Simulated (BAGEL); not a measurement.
# doublet [C4H8]+ at 4 levels

Aim: a comparison of 4 runs (UHF/STO-3G, ROHF/6-31G*, UHF/6-31G*, ROHF/cc-pVDZ) of doublet [C4H8]+. 

The results are computed with BAGEL 1.2.2.

### Step 1. The system as given

The species is [C4H8]+ (12 atoms), meant as a doublet with charge +1. SMILES of the parent species: `C/C=C/C`. Geometry: relaxed at PBE0-D4/def2-TZVP. That shape belongs to the parent species and isn't relaxed for this state.

Bond lengths: C1–C2 1.490 Å, C2–C3 1.327 Å, C3–C4 1.490 Å, C1–H5 1.095 Å, C1–H6 1.095 Å, C1–H7 1.092 Å, C2–H8 1.090 Å, C3–H9 1.090 Å, C4–H10 1.095 Å, C4–H11 1.095 Å, C4–H12 1.092 Å. Some angles: C1–C2–C3 125.1°, C2–C3–C4 125.1°, C1–C2–H8 116.4°, C3–C2–H8 118.4°, C2–C1–H5 111.2°, C2–C1–H6 111.2°, C2–C1–H7 111.4°, C2–C3–H9 118.4°, C4–C3–H9 116.4°, C3–C4–H10 111.2°.

### Step 2. The energy at UHF/STO-3G (density fitting with cc-pvqz-jkfit) (run 1)

input.json reads:

```json
{ "bagel": [

{
  "title": "molecule",
  "basis": "sto-3g",
  "df_basis": "cc-pvqz-jkfit",
  "angstrom": true,
  "geometry": [
    { "atom": "C", "xyz": [   -1.357520,    1.360870,    0.322360 ] },
    { "atom": "C", "xyz": [   -0.620850,    0.069370,    0.223920 ] },
    { "atom": "C", "xyz": [    0.620880,   -0.069360,   -0.223820 ] },
    { "atom": "C", "xyz": [    1.357530,   -1.360880,   -0.322360 ] },
    { "atom": "H", "xyz": [   -2.274070,    1.341310,   -0.276210 ] },
    { "atom": "H", "xyz": [   -1.662430,    1.566040,    1.353690 ] },
    { "atom": "H", "xyz": [   -0.744560,    2.196050,   -0.022790 ] },
    { "atom": "H", "xyz": [   -1.157810,   -0.821560,    0.548900 ] },
    { "atom": "H", "xyz": [    1.157790,    0.821580,   -0.548900 ] },
    { "atom": "H", "xyz": [    1.661520,   -1.566400,   -1.353890 ] },
    { "atom": "H", "xyz": [    2.274590,   -1.341100,    0.275400 ] },
    { "atom": "H", "xyz": [    0.744910,   -2.195930,    0.023680 ] }
  ]
},
{
  "title": "uhf",
  "charge": 1,
  "nopen": 1
},
{
  "title": "print",
  "file": "orbitals.molden",
  "orbitals": true
}

]}
```

Started as:

```sh
$ BAGEL_NUM_THREADS=1 BAGEL input.json > input.out
```

Log:

```text
* using 1 threads per process

  ===============================================================
  ===============================================================

  *** Geometry ***

  { "atom" : "C", "xyz" : [     -2.565341,      2.571672,      0.609172 ] },
  { "atom" : "C", "xyz" : [     -1.173236,      0.131090,      0.423147 ] },
  { "atom" : "C", "xyz" : [      1.173293,     -0.131071,     -0.422959 ] },
[... 8 lines of this table left out ...]
  { "atom" : "H", "xyz" : [      1.407676,     -4.149706,      0.044749 ] },

  Number of auxiliary basis functions:      832

  Since a DF basis is specified, we compute 2- and 3-index integrals:
    o Being stored without compression. Storage requirement is 0.005 GB

  Number of basis functions:       28
  Number of electrons      :       32

    * METHOD: MOLECULE                             0.62

  *** Open-shell HF ***

  === Nuclear Repulsion ===
   116.2767495647

      * DIIS with orbital gradients will be used.

  === UHF iteration (sto-3g) ===
      0       -153.92618643          0.02823811           0.06
      1       -153.99200200          0.00595130           0.07
      2       -153.99577836          0.00200920           0.07
[... 10 lines of this table left out ...]
     13       -153.99655860          0.00000000           0.07
    * SCF iteration converged.

    * S^2 (UHF) is 0.7550

    * Permanent dipole moment:
           (    0.000054,     0.000001,     0.000090) a.u.

    * METHOD: UHF                                  1.00

    * METHOD: PRINT                                0.00

  ===============================================================
```

Wall time 1.8 s (1 thread of Arm Neoverse V2, shared host); peak memory 0.084 GiB.

### Step 3. A single-point energy at ROHF/6-31G(d) (density fitting with cc-pvqz-jkfit, spherical functions) (run 2)

job.json reads:

```json
{ "bagel" : [

{
  "title" : "molecule",
  "basis" : "6-31gs.json",
  "df_basis" : "cc-pvqz-jkfit",
  "angstrom" : true,
  "geometry" : [
    { "atom" : "C", "xyz" : [      -1.357520,       1.360870,       0.322360 ] },
    { "atom" : "C", "xyz" : [      -0.620850,       0.069370,       0.223920 ] },
    { "atom" : "C", "xyz" : [       0.620880,      -0.069360,      -0.223820 ] },
    { "atom" : "C", "xyz" : [       1.357530,      -1.360880,      -0.322360 ] },
    { "atom" : "H", "xyz" : [      -2.274070,       1.341310,      -0.276210 ] },
    { "atom" : "H", "xyz" : [      -1.662430,       1.566040,       1.353690 ] },
    { "atom" : "H", "xyz" : [      -0.744560,       2.196050,      -0.022790 ] },
    { "atom" : "H", "xyz" : [      -1.157810,      -0.821560,       0.548900 ] },
    { "atom" : "H", "xyz" : [       1.157790,       0.821580,      -0.548900 ] },
    { "atom" : "H", "xyz" : [       1.661520,      -1.566400,      -1.353890 ] },
    { "atom" : "H", "xyz" : [       2.274590,      -1.341100,       0.275400 ] },
    { "atom" : "H", "xyz" : [       0.744910,      -2.195930,       0.023680 ] }
  ]
},

{ "title" : "rohf", "charge" : 1, "nopen" : 1 },

{ "title" : "print", "file" : "orbitals.molden", "orbitals" : true }

]}
```

The basis set 6-31G* is read from a file made from the Basis Set Exchange's data (not shown).

Started as:

```sh
$ BAGEL_NUM_THREADS=1 BAGEL job.json > job.out
```

Log:

```text
* using 1 threads per process

  ===============================================================
  ===============================================================

  *** Geometry ***

  { "atom" : "C", "xyz" : [     -2.565341,      2.571672,      0.609172 ] },
  { "atom" : "C", "xyz" : [     -1.173236,      0.131090,      0.423147 ] },
  { "atom" : "C", "xyz" : [      1.173293,     -0.131071,     -0.422959 ] },
[... 8 lines of this table left out ...]
  { "atom" : "H", "xyz" : [      1.407676,     -4.149706,      0.044749 ] },

  Number of auxiliary basis functions:      832

  Since a DF basis is specified, we compute 2- and 3-index integrals:
    o Being stored without compression. Storage requirement is 0.035 GB

  Number of basis functions:       72
  Number of electrons      :       32

    * METHOD: MOLECULE                             0.70

  *** Open-shell HF ***

  === Nuclear Repulsion ===
   116.2767495647

      * DIIS with orbital gradients will be used.

  === ROHF iteration (6-31gs.json) ===
      0       -155.71938102          0.02699950           0.19
      1       -155.80662233          0.00789880           0.20
      2       -155.81615442          0.00317778           0.19
[... 8 lines of this table left out ...]
     11       -155.81861453          0.00000001           0.19
    * SCF iteration converged.

    * S^2 (ROHF) is 0.7500

    * Permanent dipole moment:
           (    0.000055,     0.000006,     0.000086) a.u.

    * METHOD: ROHF                                 2.48

    * METHOD: PRINT                                0.01

  ===============================================================
```

Run time: 3.6 s. Hardware: 1 thread of Arm Neoverse V2, shared host; peak memory 0.14 GiB.

### Step 4. A single-point energy at UHF/6-31G(d) (density fitting with cc-pvqz-jkfit, spherical functions) (run 3)

calc.json reads:

```json
{ "bagel" : [

{
  "title" : "molecule",
  "basis" : "6-31gs.json",
  "df_basis" : "cc-pvqz-jkfit",
  "angstrom" : true,
  "geometry" : [
    { "atom" : "C", "xyz" : [      -1.357520,       1.360870,       0.322360 ] },
    { "atom" : "C", "xyz" : [      -0.620850,       0.069370,       0.223920 ] },
    { "atom" : "C", "xyz" : [       0.620880,      -0.069360,      -0.223820 ] },
    { "atom" : "C", "xyz" : [       1.357530,      -1.360880,      -0.322360 ] },
    { "atom" : "H", "xyz" : [      -2.274070,       1.341310,      -0.276210 ] },
    { "atom" : "H", "xyz" : [      -1.662430,       1.566040,       1.353690 ] },
    { "atom" : "H", "xyz" : [      -0.744560,       2.196050,      -0.022790 ] },
    { "atom" : "H", "xyz" : [      -1.157810,      -0.821560,       0.548900 ] },
    { "atom" : "H", "xyz" : [       1.157790,       0.821580,      -0.548900 ] },
    { "atom" : "H", "xyz" : [       1.661520,      -1.566400,      -1.353890 ] },
    { "atom" : "H", "xyz" : [       2.274590,      -1.341100,       0.275400 ] },
    { "atom" : "H", "xyz" : [       0.744910,      -2.195930,       0.023680 ] }
  ]
},

{ "title" : "uhf", "charge" : 1, "nopen" : 1 },

{ "title" : "print", "file" : "orbitals.molden", "orbitals" : true }

]}
```

The basis set 6-31G* is read from a file made from the Basis Set Exchange's data (not shown).

Started as:

```sh
$ BAGEL_NUM_THREADS=1 BAGEL calc.json > calc.out
```

Log:

```text
* using 1 threads per process

  ===============================================================
  ===============================================================

  *** Geometry ***

  { "atom" : "C", "xyz" : [     -2.565341,      2.571672,      0.609172 ] },
  { "atom" : "C", "xyz" : [     -1.173236,      0.131090,      0.423147 ] },
  { "atom" : "C", "xyz" : [      1.173293,     -0.131071,     -0.422959 ] },
[... 8 lines of this table left out ...]
  { "atom" : "H", "xyz" : [      1.407676,     -4.149706,      0.044749 ] },

  Number of auxiliary basis functions:      832

  Since a DF basis is specified, we compute 2- and 3-index integrals:
    o Being stored without compression. Storage requirement is 0.035 GB

  Number of basis functions:       72
  Number of electrons      :       32

    * METHOD: MOLECULE                             0.71

  *** Open-shell HF ***

  === Nuclear Repulsion ===
   116.2767495647

      * DIIS with orbital gradients will be used.

  === UHF iteration (6-31gs.json) ===
      0       -155.71938102          0.02699950           0.17
      1       -155.80901107          0.00785229           0.18
      2       -155.81853981          0.00310955           0.19
[... 10 lines of this table left out ...]
     13       -155.82103864          0.00000001           0.18
    * SCF iteration converged.

    * S^2 (UHF) is 0.7552

    * Permanent dipole moment:
           (    0.000056,     0.000005,     0.000087) a.u.

    * METHOD: UHF                                  2.71

    * METHOD: PRINT                                0.01

  ===============================================================
```

It took 3.6 s on 1 thread of Arm Neoverse V2, shared host; peak memory 0.14 GiB.

### Step 5. A single-point energy at ROHF/cc-pVDZ (density fitting with cc-pvqz-jkfit) (run 4)

Edit input.json of step 2 so:

```diff
@@ -4,3 +4,3 @@
   "title": "molecule",
-  "basis": "sto-3g",
+  "basis": "cc-pvdz.json",
   "df_basis": "cc-pvqz-jkfit",
@@ -22,12 +22,4 @@
 },
-{
-  "title": "uhf",
-  "charge": 1,
-  "nopen": 1
-},
-{
-  "title": "print",
-  "file": "orbitals.molden",
-  "orbitals": true
-}
+{ "title": "rohf", "charge": 1, "nopen": 1 },
+{ "title": "print", "file": "orbitals.molden", "orbitals": true }
```

The basis set cc-pVDZ is read from a file made from the Basis Set Exchange's data (not shown).

Started as:

```sh
$ BAGEL_NUM_THREADS=1 BAGEL input.json > input.out
```

Log:

```text
* using 1 threads per process

  ===============================================================
  ===============================================================

  *** Geometry ***

  { "atom" : "C", "xyz" : [     -2.565341,      2.571672,      0.609172 ] },
  { "atom" : "C", "xyz" : [     -1.173236,      0.131090,      0.423147 ] },
  { "atom" : "C", "xyz" : [      1.173293,     -0.131071,     -0.422959 ] },
[... 8 lines of this table left out ...]
  { "atom" : "H", "xyz" : [      1.407676,     -4.149706,      0.044749 ] },

  Number of auxiliary basis functions:      832

  Since a DF basis is specified, we compute 2- and 3-index integrals:
    o Being stored without compression. Storage requirement is 0.061 GB

  Number of basis functions:       96
  Number of electrons      :       32

    * METHOD: MOLECULE                             0.73

  *** Open-shell HF ***

  === Nuclear Repulsion ===
   116.2767495647

      * DIIS with orbital gradients will be used.

  === ROHF iteration (cc-pvdz.json) ===
      0       -155.69447203          0.02160887           0.24
      1       -155.81436019          0.00775987           0.22
      2       -155.82834922          0.00324923           0.22
[... 8 lines of this table left out ...]
     11       -155.83185119          0.00000001           0.23
    * SCF iteration converged.

    * S^2 (ROHF) is 0.7500

    * Permanent dipole moment:
           (    0.000055,     0.000005,     0.000084) a.u.

    * METHOD: ROHF                                 3.14

    * METHOD: PRINT                                0.01

  ===============================================================
```

Run time: 4.2 s. Hardware: 1 thread of Arm Neoverse V2, shared host; peak memory 0.19 GiB.

### Step 6. All runs side by side

```
run                                                                  level  energy (Eh)   ⟨S²⟩  wall time
  1                        UHF/STO-3G (density fitting with cc-pvqz-jkfit)  -153.996559  0.755      1.8 s
  2  ROHF/6-31G* (density fitting with cc-pvqz-jkfit, spherical functions)  -155.818615  0.750      3.6 s
  3   UHF/6-31G* (density fitting with cc-pvqz-jkfit, spherical functions)  -155.821039  0.755      3.6 s
  4                      ROHF/cc-pVDZ (density fitting with cc-pvqz-jkfit)  -155.831851  0.750      4.2 s
```

### Step 7. What came out

```
           quantity          value
run 4: total energy  -155.83185 Eh
        run 4: ⟨S²⟩          0.750
```

In run 1 the basis is minimal, so the values are rough. All runs together took 13 s, the longest 4.2 s.
